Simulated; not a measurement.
# A small benchmark: atomisation enthalpy at 298 K

8 molecules, all hydrocarbons; the atomisation enthalpy at 298 K in kJ/mol, computed less measured. Shapes, held fixed at every level: PBE0-D4/def2-TZVP. Flexible molecules stand in one conformer, not always the lowest. Thermal terms are harmonic and unscaled (PBE0-D4/def2-TZVP); the spin-orbit lowering of the free atoms is taken from their spectra. Programs: an electronic-structure code. Measured values: Active Thermochemical Tables, CRC Handbook of Chemistry and Physics.

Levels: A = B3LYP-D4/def2-TZVPP; B = BHLYP-D4/def2-TZVPP; C = MP2/def2-SVP.

```json
{"molecule": "C2H6 (ethane)", "from tabulated heats": "2826", "A": "+6", "B": "-47", "C": "-120"}
{"molecule": "C4H6 (2-butyne)", "from tabulated heats": "4030", "A": "+2", "B": "-113", "C": "-116"}
{"molecule": "C4H6 (cyclobutene)", "from tabulated heats": "4019", "A": "-10", "B": "-122", "C": "-121"}
{"molecule": "C4H8 (cis-2-butene)", "from tabulated heats": "4619", "A": "+5", "B": "-105", "C": "-163"}
{"molecule": "C5H8 (methylenecyclobutane)", "from tabulated heats": "5207", "A": "-2", "B": "-139", "C": "-153"}
{"molecule": "C5H10 (2-methyl-2-butene)", "from tabulated heats": "5806", "A": "+5", "B": "-131", "C": "-196"}
{"molecule": "C6H10 (SMILES CC1CC=CC1)", "from tabulated heats": "6467", "A": "-1", "B": "-158", "C": "-175"}
{"molecule": "C6H10 (SMILES CC1=CCCC1)", "from tabulated heats": "6485", "A": "-7", "B": "-164", "C": "-183"}
```

(1) Which level does best on this set, which worst, and which err to one side?

Answers

(1) 
```json
{"level": "B3LYP-D4/def2-TZVPP", "kind": "global hybrid", "mean error": "-0.2", "mean absolute error": "4.8", "worst case": "C4H6 (cyclobutene)"}
{"level": "BHLYP-D4/def2-TZVPP", "kind": "global hybrid", "mean error": "-122.4", "mean absolute error": "122.4", "worst case": "C6H10 (1-methylcyclopentene)"}
{"level": "MP2/def2-SVP", "kind": "perturbation theory", "mean error": "-153.4", "mean absolute error": "153.4", "worst case": "C5H10"}
```

On this set B3LYP-D4/def2-TZVPP has the smallest mean absolute error and MP2/def2-SVP the largest. BHLYP-D4/def2-TZVPP is too low in 8 of 8; MP2/def2-SVP is too low in 8 of 8. Heats of the atoms come from ATcT where it has them. The levels differ in basis as well as in method. The tabulated value of C6H10 (SMILES CC1CC=CC1) is in doubt (older tables, estimates, or at odds with other calculations) and kept here. Over the 7 molecules whose values aren't doubted the mean absolute errors are A 5.3; B 117.3; C 150.3. For BHLYP-D4/def2-TZVPP and MP2/def2-SVP the error tends to grow with the atomisation enthalpy. Correlated wave functions converge slowly with the basis. The set is small.

Timing: 32 timed runs behind this (inputs of 8 to 16 atoms) took 0.5 s to 3.8 min of wall time each (median 3.3 s), on 2 to 4 threads of various AMD EPYC, Arm Neoverse and Intel Xeon processors (where recorded), plus one NVIDIA H100 GPU for 8 of the runs. Among them: BHLYP-D4/def2-TZVPP single point (8 runs), 0.65 to 13 s each on 2 to 4 threads, plus one NVIDIA H100 GPU for 2 of the runs; B3LYP-D4/def2-TZVPP single point (8 runs), 0.9 to 16 s each on 2 to 4 threads, plus one NVIDIA H100 GPU for 2 of the runs; PBE0-D4/def2-TZVP vibrational analysis (8 runs), 20 s to 3.8 min each on 2 to 4 threads, plus one NVIDIA H100 GPU for 2 of the runs. This isn't a like-for-like benchmark. Some hosts and some GPUs were shared with other jobs. The program was a development build.
